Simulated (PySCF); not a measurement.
**First hyperpolarisability: `CSCCCC`, C5H12S**

Geometry:
```csv
atom,x (Å),y (Å),z (Å)
C1,-2.226,1.366,-0.523
C2,-1.373,0.190,-0.076
C3,-0.361,-0.251,-1.123
C4,0.535,-1.400,-0.681
S5,1.600,-1.059,0.750
C6,2.744,0.134,0.028
H7,-2.796,1.128,-1.436
H8,-2.950,1.659,0.253
H9,-1.604,2.248,-0.745
H10,-0.831,0.442,0.851
H11,-2.021,-0.667,0.181
H12,-0.888,-0.564,-2.042
H13,0.261,0.611,-1.421
H14,-0.074,-2.263,-0.365
H15,1.171,-1.747,-1.512
H16,3.514,0.335,0.785
H17,2.254,1.085,-0.227
H18,3.236,-0.277,-0.868
```

Level of theory: quadratic response CAM-B3LYP/aug-cc-pVDZ first hyperpolarisability, Taylor convention, gas phase (PySCF 2.14.0). Geometry: PBE0-D3(BJ)/def2-SVP.

**Question.** Give β for the processes computed.

**Answer.** In 10⁻³⁰ esu, Taylor convention; the vector part is βᵢ = ⅓ Σⱼ (βᵢⱼⱼ + βⱼᵢⱼ + βⱼⱼᵢ); β∥ is 3/5 of the vector part along the dipole, the dipole points from − to +:
```csv
process,λ (nm),β vector norm,β∥,β HRS,depolarisation ratio
"static β(0;0,0)",∞,0.46,0.12,0.30,2.24
"second harmonic β(−2ω;ω,ω)",1907,0.49,0.13,0.32,2.25
"Pockels β(−ω;ω,0)",1907,0.47,0.12,–,–
"second harmonic β(−2ω;ω,ω)",1064,0.57,0.15,0.37,2.26
"Pockels β(−ω;ω,0)",1064,0.49,0.13,–,–
```

**Question.** Which lowest excitations, dipole and polarisabilities go with it?

**Answer.** S1 5.35 eV (f = 0.001); S2 5.64 eV (f = 0.015); S3 6.02 eV (f = 0.033); dipole 1.58 D; isotropic α 85.5 au static, 85.7 au at 1907 nm, 86.2 au at 1064 nm, 86.4 au at 953.5 nm, 88.4 au at 532 nm.

Time and hardware: a run of the PySCF calculation behind this (18 atoms in its input) took 71 s of wall time on one thread of Intel Xeon Platinum 8259CL, with a peak memory of 1 GiB. The host was shared, so the time is rough.
